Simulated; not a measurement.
Input (B2PLYP/def2-TZVPD):

Input:
```yaml
crystal:
  periodic: [false, false, false]
  atoms:
    - {symbol: C, position_ang: [-0.00000000, -0.00000000, -0.47198407]}
    - {symbol: C, position_ang: [0.00000000, 0.00000000, 0.72801579]}
    - {symbol: H, position_ang: [-0.00000000, -0.00000000, -1.53619029]}
basis:
  gaussian:
    orbitals: def2-TZVPD
hamiltonian:
  xc: {name: B2PLYP}
total_charge: 1
magnetization: {spin_polarized: true, initial_magnetization: 2}
correlation: {electrons: outside_noble_gas}
```

End of the output:

```
integrals: 0.03 GiB planned
536 factors; integrals over basis functions are off by at most 9.0e-4 eV
mean field: 0.21 GiB planned
mean field evaluation 1: about -2067.1707 eV, gradient 2.6e1 eV
mean field evaluation 2: about -2067.1719 eV, gradient 2.6e1 eV
mean field evaluation 4: about -2069.9792 eV, gradient 4.6e0 eV
mean field evaluation 8: about -2070.1119 eV, gradient 2.2e-1 eV
mean field evaluation 16: about -2070.1148 eV, gradient 9.6e-5 eV
mean field -2070.11477201 eV, -76.0753146972 hartree, gradient 2.0e-6 eV, S^2 2.028445; 0 other end points of the search recorded, 0 dependent functions left out
2 core orbitals not correlated
reference -2070.11487489 eV, -76.0753184779 hartree; 5, 3 occupied and 76, 78 virtual orbitals, 536 factors
second order -6.80385941 eV of doubles, -0.00000000 eV of singles
Total energy: -2071.95191693 eV, -76.1428285277 hartree
```

This state (charge 1, triplet) is run at the relaxed geometry of the species with charge 0 and multiplicity 2.
